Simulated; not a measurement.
in.yaml

```yaml
crystal:
  periodic: [false, false, false]
  atoms:
    - {symbol: P, position_ang: [0.000000, 0.051054, 1.251455]}
    - {symbol: S, position_ang: [0.000000, -0.087070, -1.157588]}
    - {symbol: H, position_ang: [0.000000, 1.201018, -1.631243]}
basis:
  gaussian: {orbitals: cc-pVDZ, point_charges: [{charge: 1.00, position_ang: [4.397, -0.924, -0.470]}]}
magnetization: {spin_polarized: true, initial_magnetization: 0}
hamiltonian: {xc: {name: PBE0}}
correlation: {method: ccsd_t, electrons: valence, diis_vectors: 12}
```

```sh
$ dft run in.yaml --threads 1 --pin off --events-out ev --progress --plain --max-ram 2393MiB
```

Question: Roughly how long does this take on 1 thread of Intel Xeon 6975P-C, shared host, and how much host memory?

Answer: 3.9 s wall and 0.12 GiB.

```
432 factors; integrals over basis functions are off by at most 1.1e-3 eV
mean field evaluation 1: about -20129.9064 eV, gradient 7.9e0 eV
mean field evaluation 2: about -20129.9586 eV, gradient 7.9e0 eV
mean field evaluation 4: about -20130.4106 eV, gradient 1.7e0 eV
mean field evaluation 8: about -20130.4354 eV, gradient 2.7e-2 eV
mean field evaluation 16: about -20130.4356 eV, gradient 3.1e-3 eV
mean field evaluation 32: about -20131.2282 eV, gradient 2.1e-2 eV
mean field evaluation 64: about -20131.2077 eV, gradient 5.1e-1 eV
mean field -20131.22831282 eV, -739.8089950596 hartree, gradient 7.0e-8 eV, S^2 0.985623; 5 other end points of the search recorded, 0 dependent functions left out
10 core orbitals not correlated: weight in the atoms' cores, before any rotation towards them, 1.000 or more for the frozen orbitals, at most 0.000 for the correlated occupied ones
reference -20103.68009838 eV, -738.7966168518 hartree; 6, 6 occupied and 25, 25 virtual orbitals, 432 factors
second order -6.06096913 eV of doubles, -0.20697955 eV of singles
cycle   1  -6.59978192 eV  change   -3.4e-1 eV  update   9.8e-2
cycle   2  -6.81892273 eV  change   -2.2e-1 eV  update   4.4e-2
cycle   3  -6.94013948 eV  change   -1.2e-1 eV  update   2.4e-2
cycle   4  -6.95939311 eV  change   -1.9e-2 eV  update   1.6e-2
cycle   5  -6.98829211 eV  change   -2.9e-2 eV  update   1.3e-2
cycle   6  -7.01052696 eV  change   -2.2e-2 eV  update   8.1e-3
cycle   7  -7.01694645 eV  change   -6.4e-3 eV  update   4.5e-3
cycle   8  -7.02134001 eV  change   -4.4e-3 eV  update   3.3e-3
cycle   9  -7.02412839 eV  change   -2.8e-3 eV  update   2.2e-3
cycle  10  -7.02443067 eV  change   -3.0e-4 eV  update   1.4e-3
cycle  11  -7.02508287 eV  change   -6.5e-4 eV  update   7.6e-4
cycle  12  -7.02543134 eV  change   -3.5e-4 eV  update   3.5e-4
cycle  13  -7.02538864 eV  change    4.3e-5 eV  update   1.4e-4
cycle  14  -7.02542218 eV  change   -3.4e-5 eV  update   7.9e-5
cycle  15  -7.02543393 eV  change   -1.2e-5 eV  update   6.1e-5
cycle  16  -7.02545384 eV  change   -2.0e-5 eV  update   5.2e-5
cycle  17  -7.02544206 eV  change    1.2e-5 eV  update   4.1e-5
cycle  18  -7.02543921 eV  change    2.8e-6 eV  update   2.7e-5
cycle  19  -7.02543807 eV  change    1.1e-6 eV  update   1.4e-5
perturbative correction -0.36016729 eV, -0.0132359037 hartree
WARN: the results are in doubt because among natural orbitals full CI differs from the method by +1.092 eV
Total energy: -20111.06570374 eV, -739.0680328424 hartree
In doubt: among natural orbitals full CI differs from the method by +1.092 eV
```
